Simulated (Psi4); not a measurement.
# PBE/def2-TZVPP run of H2O2 (hydrogen peroxide)

Aim: the vertical ionisation energy of H2O2 (hydrogen peroxide) at PBE/def2-TZVPP, from 2 runs. 

The results are computed with Psi4 1.11.

**1. The system as given**

H2O2: 4 atoms, total charge 0, spin state singlet. SMILES: `OO`. The shape is that of a PBE0-D4/def2-TZVP optimisation.

Bond lengths: O1–O2 1.426 Å, O1–H3 0.965 Å, O2–H4 0.965 Å. Angles: O1–O2–H4 101.1°, O2–O1–H3 101.1°.

**2. A single-point energy at PBE/def2-TZVPP**

input.inp reads:

```
memory 1600 MB

molecule {
  0 1
  O
  O 1 1.425554
  H 1 0.964977 2 101.08665
  H 2 0.964981 1 101.08205 3 113.39133
  symmetry c1
}

set globals {
  basis def2-TZVPP
  puream true
  e_convergence 1e-09
  d_convergence 1e-08
  scf_type pk
  dft_radial_points 99
  dft_spherical_points 590
}

e, wfn = energy('pbe', return_wfn=True)
oeprop(wfn, 'DIPOLE', 'QUADRUPOLE', 'LOWDIN_CHARGES')
```

Launch:

```console
$ psi4 -i input.inp -o input.out -n 1
```

input.out:

```text
[...]
  Running in c1 symmetry.
[...]
  Nuclear repulsion =   37.283116946774129
[...]
  Multiplicity = 1
[...]
  Nalpha       = 9
  Nbeta        = 9
[...]
    Number of basis functions: 90
[...]
   @RKS iter   1:  -151.32734587794010   -2.24087e-01   6.94738e-03 DIIS/ADIIS
[...]
   @RKS iter  10:  -151.46646097029466   -1.84457e-11   7.02457e-09 DIIS
[...]
    Orbital Energies [Eh]
    ---------------------
    Doubly Occupied:
       1A    -18.804072     2A    -18.804045     3A     -1.041831
       4A     -0.818718     5A     -0.496729     6A     -0.439570
       7A     -0.376201     8A     -0.268490     9A     -0.227873
[...]
  @RKS Final Energy:  -151.46646097029466
   => Energetics <=
    Nuclear Repulsion Energy =             37.2831169467741290
    One-Electron Energy =                -282.3055784440961702
    Two-Electron Energy =                 111.2619027599526476
    DFT Exchange-Correlation Energy =     -17.7059022329252720
    Empirical Dispersion Energy =           0.0000000000000000
    VV10 Nonlocal Energy =                  0.0000000000000000
    Total Energy =                       -151.4664609702946620
[...]
 Multipole Moments:
 ------------------------------------------------------------------------------------
     Multipole            Electronic (a.u.)      Nuclear  (a.u.)        Total (a.u.)
 ------------------------------------------------------------------------------------
 L = 1.  Multiply by 2.5417464519 to convert [e a0] to [Debye]
 Dipole X            :          0.1899984           -0.7662648           -0.5762665
 Dipole Y            :         -0.1248137            0.5034083            0.3785946
 Dipole Z            :          0.0000347           -0.0000663           -0.0000316
 Magnitude           :                                                    0.6895048
 L = 2.  Multiply by 1.3450342976 to convert [e a0^2] to [Debye ang]
 Quadrupole XX       :        -10.8693913            2.5804601           -8.2889312
 Quadrupole XY       :         -0.5801945            1.2439509            0.6637564
[...]
```

It took 9.9 s on 1 thread of AMD EPYC 7B13 (Zen 3), shared host; peak memory 0.88 GiB.

**3. The doublet cation: energy and forces at UPBE/def2-TZVPP**

h2o2.xyz reads:

```xyz
4
H2O2
O     -0.486800    -0.581100     0.030600
O      0.048300     0.728400     0.206900
H      0.186400    -1.117000     0.467400
H      0.252100     0.969800    -0.704900
```

h2o2.py reads:

```python
import psi4

psi4.set_memory(1600000000)
psi4.set_num_threads(1)
psi4.set_output_file('psi4.out', False)

with open('h2o2.xyz') as f:
    atoms = ''.join(f.readlines()[2:])
molecule = psi4.geometry('1 2\n' + atoms + 'symmetry c1')

options = {'basis': 'def2-TZVPP', 'reference': 'uks', 'puream': True, 'e_convergence': 1e-09, 'd_convergence': 1e-08, 'scf_type': 'pk', 'dft_radial_points': 99, 'dft_spherical_points': 590, 'maxiter': 200}
psi4.set_options(options)

result, w = psi4.gradient('pbe', return_wfn=True)
psi4.oeprop(w, 'QUADRUPOLE', 'DIPOLE', 'MAYER_INDICES', title='PBE')
print('gradient / Eh bohr^-1')
print(result.np.round(6))
print(f'energy = {w.energy():.10f} Eh')
```

Launch:

```console
$ python h2o2.py
```

psi4.out, shortened:

```text
[...]
  Running in c1 symmetry.
[...]
  Nuclear repulsion =   37.283118773714371
[...]
  Multiplicity = 2
[...]
  Nalpha       = 9
  Nbeta        = 8
[...]
    Number of basis functions: 90
[...]
   @UKS iter   1:  -151.03701271276231    6.62464e-02   2.93770e-03 ADIIS/DIIS
[...]
   @UKS iter  11:  -151.05742508599607   -1.08002e-12   1.54179e-09 DIIS
[...]
   @S^2 Observed:                7.518485766E-01
[...]
  @UKS Final Energy:  -151.05742508599607
   => Energetics <=
    Nuclear Repulsion Energy =             37.2831187737143708
    One-Electron Energy =                -275.1547326166951279
    Two-Electron Energy =                 104.1191280417920950
    DFT Exchange-Correlation Energy =     -17.3049392848073964
    Empirical Dispersion Energy =           0.0000000000000000
    VV10 Nonlocal Energy =                  0.0000000000000000
    Total Energy =                       -151.0574250859960728
[...]
  -Total Gradient:
     Atom            X                  Y                   Z
    ------   -----------------  -----------------  -----------------
       1       -0.002397324772    -0.059807786867     0.034785445274
       2        0.000749090350     0.060364765305    -0.033887695066
       3       -0.012928139196     0.020918224703    -0.038979728522
       4        0.014576248100    -0.021475160508     0.038082045004
[...]
 Multipole Moments:
 ------------------------------------------------------------------------------------
     Multipole            Electronic (a.u.)      Nuclear  (a.u.)        Total (a.u.)
 ------------------------------------------------------------------------------------
 L = 1.  Multiply by 2.5417464519 to convert [e a0] to [Debye]
 Dipole X            :         -0.1381073            0.7731780            0.6350707
 Dipole Y            :          0.0463864           -0.2596362           -0.2132498
 Dipole Z            :          0.0748157           -0.4187680           -0.3439523
 Magnitude           :                                                    0.7530561
 L = 2.  Multiply by 1.3450342976 to convert [e a0^2] to [Debye ang]
 Quadrupole XX       :        -12.2191322            5.3516746           -6.8674576
 Quadrupole XY       :         -9.8988721            9.8329006           -0.0659715
[...]
```

On the terminal:

```text
gradient / Eh bohr^-1
[[-0.002397 -0.059808  0.034785]
 [ 0.000749  0.060365 -0.033888]
 [-0.012928  0.020918 -0.03898 ]
 [ 0.014576 -0.021475  0.038082]]
energy = -151.0574250860 Eh
```

Run time: 20 s. Hardware: 1 thread of AMD EPYC 7B13 (Zen 3), shared host; peak memory 0.88 GiB.

**4. What came out**

At PBE/def2-TZVPP:

| quantity | value |
| --- | --- |
| singlet H2O2: total energy | -151.46646 Eh |
| singlet H2O2: dipole moment | 1.75 D |
| singlet H2O2: HOMO energy | -6.20 eV |
| singlet H2O2: LUMO energy | -0.70 eV |
| singlet H2O2: HOMO–LUMO gap | 5.50 eV |
| doublet cation: total energy | -151.05743 Eh |
| doublet cation: HOMO energy (highest over α and β) | -17.36 eV |
| doublet cation: LUMO energy (lowest over α and β) | -16.14 eV |
| doublet cation: ⟨S²⟩ | 0.752 |
| doublet cation: largest force on an atom | 3.560 eV/Å |
| vertical ionisation energy (to the doublet cation) | 11.130 eV |

In words: The vertical ionisation energy comes to 11.13 eV (257 kcal/mol). −ε(HOMO) before ionisation, 6.20 eV, is 4.93 eV below this ionisation energy.
